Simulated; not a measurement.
Equilibrium volume per atom (Å³/atom) of solids drawn from the class of oxides, at two levels: LDA (plane waves, PAW), and PBEsol (PAW).

| solid | LDA | PBEsol | shift (%) |
|---|---|---|---|
| rutile CrO2 | 9.02 | 9.28 | +2.9 |
| MgCO3 (R-3c, No. 167) | 8.91 | 9.32 | +4.6 |
| corundum Cr2O3 | 8.86 | 9.29 | +4.9 |
| AlOOH (Pnma, No. 62) | 7.08 | 7.32 | +3.4 |
| antiferromagnetic (type II) rock-salt NiO | 8.37 | 8.74 | +4.4 |
| SrMoO4 (I4₁/a, No. 88) | 13.71 | 14.36 | +4.7 |
| hematite (α-Fe2O3) | 8.20 | 9.53 | +16.2 |
| PbO (Pbcm, No. 57) | 18.26 | 19.39 | +6.2 |
| CaWO4 (I4₁/a, No. 88) | 12.18 | 12.79 | +5.0 |

The shifts run from +2.9 % to +16.2 %, with a median of +4.7 %.

PBEsol is the larger in every row.

Database compounds that came out metallic weren't drawn.

The program's runs of these crystals have no spin polarisation, but for rutile CrO2, corundum Cr2O3, antiferromagnetic (type II) rock-salt NiO, hematite (α-Fe2O3).

Density-functional runs with spin start from parallel moments for rutile CrO2, opposed moments for corundum Cr2O3, opposed moments for antiferromagnetic (type II) rock-salt NiO, opposed moments for hematite (α-Fe2O3).

Spin–orbit coupling is left out, also for the solids with elements from indium on (PbO, CaWO4); its size isn't shown.

Caveats: under LDA, hematite (α-Fe2O3) ended in a metallic low-spin state with only about 1.1 μB per Fe, far below the high-spin moments of the real solid, so its small LDA volume and large shift reflect this collapse of the moments. The program's density-functional and Hartree–Fock values are scalar-relativistic unless marked +SOC, with PAW data made under PBE.
